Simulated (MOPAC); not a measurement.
# SiH3 (SMILES [SiH3]) at PM6

Wanted: a structure relaxation of SiH3. 

The calculation is run with MOPAC 23.2.5.

6 further runs of the same task are left out: 6 set aside as unsound or not needed.

### 1 The system as given

SiH3: 4 atoms, total charge 0, spin state doublet. As SMILES, `[SiH3]`. All atoms were displaced at random from a relaxed shape. The run starts from this shape.

Bond lengths: Si1–H2 1.461 Å, Si1–H3 1.484 Å, Si1–H4 1.511 Å. Angles: H2–Si1–H3 112.9°, H2–Si1–H4 110.8°, H3–Si1–H4 109.0°.

### 2 A geometry optimisation at PM6

The input, h3si.mop:

```
UHF BONDS GNORM=0.05 CYCLES=300 DISP DOUBLET PRECISE PM6 THREADS=1 AUX(PRECISION=6)
H3Si
[SiH3]
Si     0.309457 1    -0.024869 1    -0.149545 1
H      0.556421 1     0.659190 1     1.117254 1
H     -0.232379 1    -1.394712 1     0.029587 1
H     -0.641896 1     0.770594 1    -1.012563 1
```

On the command line:

```
$ mopac h3si.mop
```

h3si.out:

```text
MOPAC v23.2.5
PM6 CALCULATION RESULTS

 *  PM6        - The PM6 Hamiltonian to be used
 *  DOUBLET    - SPIN STATE DEFINED AS A DOUBLET
 *  UHF        - UNRESTRICTED HARTREE-FOCK CALCULATION
 *  PRECISE    - TIGHTER CRITERIA TO BE USED
 *  THREADS=1  - MULTI-THREADING NOT USED
 *  CYCLES=    - DO A MAXIMUM OF 300 STEPS
 *  GNORM      - EXIT WHEN GRADIENT NORM DROPS BELOW 0.050
 *  AUX        - OUTPUT AUXILIARY INFORMATION
 *  DISP       - PRINT DISPERSION AND HYDROGEN BOND ENERGIES
 *  BONDS      - FINAL BOND-ORDER MATRIX TO BE PRINTED
UHF BONDS GNORM=0.05 CYCLES=300 DISP DOUBLET PRECISE PM6 THREADS=1 AUX(PRECISION=6)
 H3Si
 [SiH3]
   ATOM   CHEMICAL          X               Y               Z
  NUMBER   SYMBOL      (ANGSTROMS)     (ANGSTROMS)     (ANGSTROMS)

     1      Si          0.30945700  *  -0.02486900  *  -0.14954500  *
     2       H          0.55642100  *   0.65919000  *   1.11725400  *
     3       H         -0.23237900  *  -1.39471200  *   0.02958700  *
     4       H         -0.64189600  *   0.77059400  *  -1.01256300  *

          CARTESIAN COORDINATES

    NO.       ATOM           X           Y           Z

     1        Si          0.3095     -0.0249     -0.1495
     2         H          0.5564      0.6592      1.1173
     3         H         -0.2324     -1.3947      0.0296
     4         H         -0.6419      0.7706     -1.0126

           Empirical Formula: H3 Si  =     4 atoms

      MOLECULAR POINT GROUP   :   C1

 DOUBLET STATE CALCULATION

          UHF CALCULATION, NO. OF ALPHA ELECTRONS =    4
                           NO. OF BETA  ELECTRONS =    3

          Geometry optimization using EF

          DIAGONAL MATRIX USED AS START HESSIAN

 CYCLE:     1 TIME:   0.000 TIME LEFT:  2.00D  GRAD.:    22.312 HEAT:  48.70367
 CYCLE:     2 TIME:   0.008 TIME LEFT:  2.00D  GRAD.:     6.191 HEAT:  48.41071
 CYCLE:     3 TIME:   0.000 TIME LEFT:  2.00D  GRAD.:     4.894 HEAT:  48.38135
 CYCLE:     4 TIME:   0.000 TIME LEFT:  2.00D  GRAD.:     4.691 HEAT:  48.34515
 CYCLE:     5 TIME:   0.000 TIME LEFT:  2.00D  GRAD.:     3.346 HEAT:  48.31833
 CYCLE:     6 TIME:   0.000 TIME LEFT:  2.00D  GRAD.:     1.169 HEAT:  48.31039
 CYCLE:     7 TIME:   0.000 TIME LEFT:  2.00D  GRAD.:     0.393 HEAT:  48.30960
 CYCLE:     8 TIME:   0.008 TIME LEFT:  2.00D  GRAD.:     0.135 HEAT:  48.30946
 CYCLE:     9 TIME:   0.000 TIME LEFT:  2.00D  GRAD.:     0.112 HEAT:  48.30942
 CYCLE:    10 TIME:   0.000 TIME LEFT:  2.00D  GRAD.:     0.071 HEAT:  48.30938
 CYCLE:    11 TIME:   0.000 TIME LEFT:  2.00D  GRAD.:     0.026 HEAT:  48.30937

     GRADIENT =  0.02590 IS LESS THAN CUTOFF =  0.05000

 -------------------------------------------------------------------------------
 UHF BONDS GNORM=0.05 CYCLES=300 DISP DOUBLET PRECISE PM6 THREADS=1 AUX(PRECISION=6)
 H3Si
 [SiH3]

     GEOMETRY OPTIMISED USING EIGENVECTOR FOLLOWING (EF).
     SCF FIELD WAS ACHIEVED

                              PM6 CALCULATION

          FINAL HEAT OF FORMATION =         48.30937 KCAL/MOL =     202.12641 KJ/MOL

          TOTAL ENERGY            =      -2572.46300 KCAL/MOL = ELECTRONIC ENERGY + CORE-CORE REPULSION
          ENERGY OF ATOMS         =       2620.77237 KCAL/MOL
                              SUM =         48.30937 KCAL/MOL
          DISPERSION ENERGY       =          0.00000 KCAL/MOL
                              SUM =         48.30937 KCAL/MOL = FINAL HEAT OF FORMATION

          TOTAL ENERGY            =       -111.55255 EV
          ELECTRONIC ENERGY       =       -208.41286 EV
          CORE-CORE REPULSION     =         96.86031 EV
          COSMO AREA              =         79.20 SQUARE ANGSTROMS
          COSMO VOLUME            =         64.96 CUBIC ANGSTROMS

          GRADIENT NORM           =          0.02590          =       0.01295 PER ATOM
          IONIZATION POTENTIAL    =          7.356071 EV
          ALPHA SOMO LUMO (EV)    =         -7.356  0.693
          BETA  SOMO LUMO (EV)    =        -11.864 -1.512
          NO. OF ALPHA ELECTRONS  =          4
          NO. OF BETA  ELECTRONS  =          3
          MOLECULAR WEIGHT        =         31.1092         POINT GROUP:  C3v

          MOLECULAR DIMENSIONS (Angstroms)

            Atom       Atom       Distance
            H     3    H     2     2.47810
            H     4    H     2     2.14588
            H     4   Si     1     0.43454

          SCF CALCULATIONS        =         13

          WALL-CLOCK TIME         =      0.023 SECONDS
          COMPUTATION TIME        =      0.028 SECONDS

   ATOM   CHEMICAL          X               Y               Z
  NUMBER   SYMBOL      (ANGSTROMS)     (ANGSTROMS)     (ANGSTROMS)

     1      Si          0.29624910  *  -0.02321899  *  -0.15530705  *
     2       H          0.57693149  *   0.66094215  *   1.14419858  *
     3       H         -0.20882652  *  -1.41626316  *   0.04474768  *
     4       H         -0.61623758  *   0.78168301  *  -1.02425174  *

                             CARTESIAN COORDINATES

   1   Si        0.296249104    -0.023218993    -0.155307052
   2    H        0.576931487     0.660942149     1.144198583
   3    H       -0.208826520    -1.416263157     0.044747678
   4    H       -0.616237584     0.781683009    -1.024251738

           Empirical Formula: H3 Si  =     4 atoms

      MOLECULAR POINT GROUP   :   C3v

          ALPHA EIGENVALUES
 -18.96523 -12.03998 -12.03943  -7.35607   0.69264   0.69300   0.96574   1.76976
   1.76979   3.26565   4.38111   4.38132

           BETA EIGENVALUES
 -18.25063 -11.86424 -11.86374  -1.51178   0.99195   0.99230   1.08688   1.97852
   1.97853   3.60177   4.51566   4.51582

              NET ATOMIC CHARGES AND DIPOLE CONTRIBUTIONS

  ATOM NO.   TYPE          CHARGE      No. of ELECS.   s-Pop       p-Pop       d-Pop
    1         Si          -0.014344        4.0143     1.37585     2.31578     0.32272
    2          H           0.004783        0.9952     0.99522
    3          H           0.004783        0.9952     0.99522
    4          H           0.004778        0.9952     0.99522
 DIPOLE           X         Y         Z       TOTAL
 POINT-CHG.    -0.026     0.002     0.015     0.030
 HYBRID        -0.233     0.020     0.130     0.268
 SUM           -0.260     0.022     0.144     0.298

          ATOMIC ORBITAL ELECTRON POPULATIONS

     Atom    s        px        py        pz      x^2-y^2     xz        z^2       yz        xy
    1 Si   1.37585   0.78500   0.76190   0.76887   0.05022   0.05137   0.06636   0.08687   0.06790
    2  H   0.99522
    3  H   0.99522
    4  H   0.99522

                    (SZ)    =    0.500000
                    (S**2)  =    0.750684

          ATOMIC ORBITAL SPIN POPULATIONS

    Atom   Total    s     px     py     pz   x^2-y^2  xz     z^2    yz     xy
         Atomic
    1 Si  0.9563  0.142  0.579  0.011  0.183  0.016  0.021  0.002 -0.000  0.003
    2  H  0.0146  0.015
    3  H  0.0145  0.015
    4  H  0.0145  0.015

          BONDING CONTRIBUTION OF EACH ALPHA M.O.

  0.7202  1.0368  1.0368  0.1853 -0.1964 -0.1963 -0.3138 -0.0012 -0.0012 -0.7578
 -0.7561 -0.7561

          BONDING CONTRIBUTION OF EACH BETA  M.O.

  0.8302  1.0595  1.0595 -0.0763 -0.1659 -0.1659 -0.3482 -0.0004 -0.0004 -0.6633
 -0.7644 -0.7643

            (VALENCIES)   BOND ORDERS

     1 Si     (3.791)     2  H 1.027     3  H 1.027     4  H 1.027

     2  H     (1.000)     1 Si 1.027     3  H 0.012     4  H 0.012

     3  H     (1.000)     1 Si 1.027     2  H 0.012     4  H 0.012

     4  H     (1.000)     1 Si 1.027     2  H 0.012     3  H 0.012

 *                    *
 * JOB ENDED NORMALLY *
 *                    *

 TOTAL JOB TIME:             0.03 SECONDS

 == MOPAC DONE ==
```

Wall time 0.06 s (1 thread of Arm Neoverse N1, shared host).

Steps, from the record of the run:

```
step  energy from the first frame kept (eV)  largest force (eV/Å)
   0                                 0.0000                0.7365
   1                                -0.0127                0.2115
   2                                -0.0140                0.1771
   3                                -0.0155                0.1698
   4                                -0.0167                0.1167
   5                                -0.0171                0.0403
   6                                -0.0171                0.0116
   7                                -0.0171                0.0033
   8                                -0.0171                0.0033
   9                                -0.0171                0.0025
  10                                -0.0171                0.0008
```

After the run. Bond lengths: Si1–H2 1.495 Å, Si1–H3 1.495 Å, Si1–H4 1.495 Å. Angles: H2–Si1–H3 111.9°, H2–Si1–H4 111.9°, H3–Si1–H4 111.9°.

### 3 Outcome

Level: PM6.

| quantity | value |
| --- | --- |
| total energy at the end | -4.09948 Eh |
| dipole moment | 0.30 D |
| HOMO energy (over α and β) | -7.36 eV |
| LUMO energy (over α and β) | -1.51 eV |
| heat of formation | 48.3 kcal/mol |
| ⟨S²⟩ | 0.751 |

What this shows: At the final geometry: Bond lengths: Si1–H2 1.495 Å, Si1–H3 1.495 Å, Si1–H4 1.495 Å. Angles: H2–Si1–H3 111.9°, H2–Si1–H4 111.9°, H3–Si1–H4 111.9°. The optimisation took 10 steps and changed the energy by -0.017 eV.
